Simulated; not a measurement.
Input for the program: R-wB97M-V/def2-TZVPPD on Si2H6 (SMILES [SiH3][SiH3]) with ghost functions. Files ending in .json are basis or fitting sets from the Basis Set Exchange.

Input:
```yaml
crystal:
  periodic: [false, false, false]
  atoms:
    - {symbol: Si, position_ang: [0.96523796, -0.59098046, 3.35930855]}
    - {symbol: Si, position_ang: [-1.11808276, 0.46829248, 3.15794732]}
    - {symbol: H, position_ang: [2.05869779, 0.37664083, 3.11421142]}
    - {symbol: H, position_ang: [1.06660403, -1.71043141, 2.39571916]}
    - {symbol: H, position_ang: [1.09205465, -1.12563794, 4.73729201]}
    - {symbol: H, position_ang: [-1.23537681, 1.59472245, 4.11426178]}
    - {symbol: H, position_ang: [-2.22503574, -0.48763275, 3.39866277]}
    - {symbol: H, position_ang: [-1.30294739, 1.02627677, 1.78968689]}
basis:
  gaussian:
    orbitals: def2-TZVPPD.json
    ghost_atoms:
      - {symbol: Cl, position_ang: [1.04904831, 0.64379955, -0.35193283]}
      - {symbol: H, position_ang: [-0.00385700, 0.90673945, 0.33811639]}
hamiltonian:
  xc: {name: wB97M-V}
scf: {lower_state_search: off}
```

The head of its log:

```
WARN dft: RAYON_NUM_THREADS=1 ignored (pool sized by the plan → 1); use --threads N
Functional definition: wB97M-V
these checks for a lower state are left out or cut short: stability, starts, cluster_reference, orbital_swaps, neighbouring_geometries, increment
integrals: 0.32 GiB planned
1349 factors; their error is unknown
integrals: 0.36 GiB planned
373 factors; integrals over basis functions are off by at most 3.6e-5 eV
mean field: 1.98 GiB planned
mean field evaluation 1: about -15850.9452 eV, gradient 8.4e0 eV
mean field evaluation 2: about -15851.2167 eV, gradient 1.7e0 eV
```

Task: Predict the final total energy.

Result: -582.5226 hartree.
